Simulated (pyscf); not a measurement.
Four-centre exchange: H₃C–InH₂ (SMILES [CH3][InH2]) + H₂ (SMILES [H][H]) -> H₃C–InH₂ (SMILES [CH3][InH2]) + H₂ (SMILES [H][H])

Gas phase, singlet surface, charge 0. Bonds broken: C1–H8, H3–H9. Bonds formed: C1–H3, H8–H9. Optimised with ωB97X-D3(BJ)/def2-SVP in PySCF.

Transition state (Å):

```xyz
9

C     -0.1988     0.5003     0.4956
In    -0.7950    -1.5655     0.3001
H      0.4255     1.9241    -0.0981
H     -0.9563     1.2415     0.2772
H      0.8238     0.6783     0.8011
H      0.3499    -2.8205     0.6295
H     -2.4120    -1.9463    -0.1840
H     -0.0070     1.9110     1.3574
H      0.3930     2.5552     0.6901
```

One imaginary mode, 2220i cm⁻¹; descent along it reached the two sides named.

| bond | change | reactant side (Å) | saddle | product side |
|---|---|---|---|---|
| C1–H8 | breaks | 1.107 | 1.664 | 3.8 |
| H3–H9 | breaks | 0.766 | 1.010 | 2.7 |
| C1–H3 | forms | 3.8 | 1.664 | 1.104 |
| H8–H9 | forms | 2.7 | 1.010 | 0.760 |

Electronic energies relative to the separated reactants (kcal/mol):

```csv
level,barrier,reaction energy,reverse barrier
ωB97X-D3(BJ)/def2-TZVP,117.4,0.0,117.4
PBE/def2-TZVP,103.4,0.0,103.4
r²SCAN/def2-TZVP,109.5,0.0,109.5
B3LYP-D3(BJ)/def2-TZVP,111.7,0.0,111.7
PBE0-D3(BJ)/def2-TZVP,110.2,0.0,110.2
M06-2X/def2-TZVP,117.4,0.0,117.4
ωB97M-D3(BJ)/def2-TZVP,113.3,0.0,113.3
HF/def2-TZVP,141.5,0.0,141.5
```

With ωB97M-D3(BJ)/def2-TZVP energies and thermal terms (ideal gas, 1 atm, RRHO with modes under 100 cm⁻¹ raised to 100, one conformer, R ln 2 for chiral ones without a mode under 150 cm⁻¹, and also for H₃C–InH₂, though its methyl group turns almost freely, which puts ΔG‡ too high by RT ln 2), in kcal/mol:

```tsv
T (K)	ΔH‡	ΔG‡	ΔH	ΔG
298	111.6	120.9	0.0	0.0
600	110.9	130.7	0.0	0.0
900	111.1	140.5	0.0	0.0
1200	111.6	150.3	0.0	0.0
```

The same reactants have a lower exit, to CH₄ + InH₃ (barrier +34.0 kcal/mol at ωB97M-D3(BJ)/def2-TZVP, against +113.3 kcal/mol here). Another saddle between the same species, by other bonds, lies lower (31.2 kcal/mol against 113.3 kcal/mol at ωB97M-D3(BJ)/def2-TZVP). Elements past Kr carry the def2 core potentials, without spin-orbit coupling.
